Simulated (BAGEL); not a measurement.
# BF2 (SMILES F[B]F): UHF/6-31G(d) (density fitting with qzvpp-jkfit, spherical functions)

What is the vertical ionisation energy of BF2 at UHF/6-31G* (density fitting with qzvpp-jkfit, spherical functions)? 

The calculation is run with BAGEL 1.2.2.

**1. The system as given**

The species is BF2 (3 atoms), meant as a doublet with charge 0. As SMILES, `F[B]F`. The shape is that of a PBE0-D4/def2-TZVP optimisation.

Bond lengths: F1–B2 1.306 Å, B2–F3 1.306 Å. Angles: F1–B2–F3 121.1°.

**2. The energy at UHF/6-31G(d) (density fitting with qzvpp-jkfit, spherical functions)**

Contents of hf.json:

```json
{ "bagel": [

{
  "title": "molecule",
  "basis": "6-31gs.json",
  "df_basis": "qzvpp-jkfit",
  "angstrom": true,
  "geometry": [
    { "atom": "F", "xyz": [    0.513100,   -1.044300,    0.160000 ] },
    { "atom": "B", "xyz": [    0.279000,    0.240500,    0.181300 ] },
    { "atom": "F", "xyz": [   -0.802900,    0.738900,   -0.354600 ] }
  ]
},
{
  "title": "uhf",
  "nopen": 1
},
{
  "title": "print",
  "file": "orbitals.molden",
  "orbitals": true
}

]}
```

The basis set 6-31G* is read from a file made from the Basis Set Exchange's data (not shown).

On the command line:

```bash
$ BAGEL_NUM_THREADS=1 BAGEL hf.json > hf.out
```

Output:

```text
* using 1 threads per process

  ===============================================================
  ===============================================================

  *** Geometry ***

  { "atom" : "F", "xyz" : [      0.969618,     -1.973441,      0.302356 ] },
  { "atom" : "B", "xyz" : [      0.527234,      0.454479,      0.342607 ] },
  { "atom" : "F", "xyz" : [     -1.517261,      1.396319,     -0.670097 ] },

  Number of auxiliary basis functions:      229

  Since a DF basis is specified, we compute 2- and 3-index integrals:
    o Being stored without compression. Storage requirement is 0.003 GB

  Number of basis functions:       42
  Number of electrons      :       23

    * METHOD: MOLECULE                             0.04

  *** Open-shell HF ***

  === Nuclear Repulsion ===
    55.3022842978

      * DIIS with orbital gradients will be used.

  === UHF iteration (6-31gs.json) ===
      0       -223.43842407          0.06950976           0.01
      1       -223.55159083          0.04563099           0.01
      2       -223.59001139          0.02680080           0.01
      3       -223.61033627          0.00148502           0.01
      4       -223.61085074          0.00030053           0.01
      5       -223.61088134          0.00009322           0.01
      6       -223.61088749          0.00002536           0.01
      7       -223.61088830          0.00001078           0.01
      8       -223.61088846          0.00000154           0.01
      9       -223.61088847          0.00000054           0.01
     10       -223.61088847          0.00000022           0.01
     11       -223.61088847          0.00000008           0.01
     12       -223.61088847          0.00000004           0.01
     13       -223.61088847          0.00000001           0.01
     14       -223.61088847          0.00000000           0.01
    * SCF iteration converged.

    * S^2 (UHF) is 0.7520

    * Permanent dipole moment:
           (   -0.176081,    -0.163213,    -0.115712) a.u.

    * METHOD: UHF                                  0.19

    * METHOD: PRINT                                0.01

  ===============================================================
```

Wall time 0.75 s (1 thread of AMD EPYC 9R14 (Zen 4), shared host); peak memory 0.08 GiB.

**3. The singlet cation at the same level**

Contents of hf.json:

```json
{ "bagel": [

{
  "title": "molecule",
  "basis": "6-31gs.json",
  "df_basis": "qzvpp-jkfit",
  "angstrom": true,
  "geometry": [
    { "atom": "F", "xyz": [       0.513100,      -1.044300,       0.160000 ] },
    { "atom": "B", "xyz": [       0.279000,       0.240500,       0.181300 ] },
    { "atom": "F", "xyz": [      -0.802900,       0.738900,      -0.354600 ] }
  ]
},

{ "title": "hf", "charge": 1 },

{ "title": "print", "file": "orbitals.molden", "orbitals": true }

]}
```

The basis set 6-31G* is read from a file made from the Basis Set Exchange's data (not shown).

On the command line:

```bash
$ BAGEL_NUM_THREADS=1 BAGEL hf.json > hf.out
```

Output:

```text
* using 1 threads per process

  ===============================================================
  ===============================================================

  *** Geometry ***

  { "atom" : "F", "xyz" : [      0.969618,     -1.973441,      0.302356 ] },
  { "atom" : "B", "xyz" : [      0.527234,      0.454479,      0.342607 ] },
  { "atom" : "F", "xyz" : [     -1.517261,      1.396319,     -0.670097 ] },

  Number of auxiliary basis functions:      229

  Since a DF basis is specified, we compute 2- and 3-index integrals:
    o Being stored without compression. Storage requirement is 0.003 GB

  Number of basis functions:       42
  Number of electrons      :       23

    * METHOD: MOLECULE                             0.03

  *** RHF ***

  === Nuclear Repulsion ===
    55.3022842978

      * DIIS with orbital gradients will be used.

  === RHF iteration (6-31gs.json) ===
      0       -223.05605040          0.04018342           0.00
      1       -223.16031731          0.02788892           0.01
      2       -223.23442252          0.00194762           0.01
      3       -223.23503218          0.00038827           0.00
      4       -223.23506644          0.00008814           0.01
      5       -223.23506910          0.00002196           0.01
      6       -223.23506927          0.00000613           0.01
      7       -223.23506929          0.00000108           0.01
      8       -223.23506929          0.00000042           0.01
      9       -223.23506929          0.00000021           0.01
     10       -223.23506929          0.00000005           0.01
     11       -223.23506929          0.00000002           0.01
     12       -223.23506929          0.00000001           0.01
    * SCF iteration converged.

    * Permanent dipole moment:
           (   -1.078291,    -1.000149,    -0.708680) a.u.

    * METHOD: HF                                   0.10

    * METHOD: PRINT                                0.01

  ===============================================================
```

Run time: 0.67 s. Hardware: 1 thread of AMD EPYC 9R14 (Zen 4), shared host; peak memory 0.08 GiB.

**4. Outcome**

At UHF/6-31G* (density fitting with qzvpp-jkfit, spherical functions):

| quantity | value |
| --- | --- |
| doublet BF2: total energy | -223.61089 Eh |
| doublet BF2: dipole moment | 0.68 D |
| doublet BF2: ⟨S²⟩ | 0.752 |
| singlet cation: total energy | -223.23507 Eh |
| singlet cation: HOMO energy | -26.68 eV |
| singlet cation: LUMO energy | -9.38 eV |
| singlet cation: HOMO–LUMO gap | 17.31 eV |
| vertical ionisation energy (to the singlet cation) | 10.227 eV |

**Reading.** The vertical ionisation energy comes to 10.23 eV (236 kcal/mol). Only the singlet of the ionised species was computed; a triplet could lie lower.
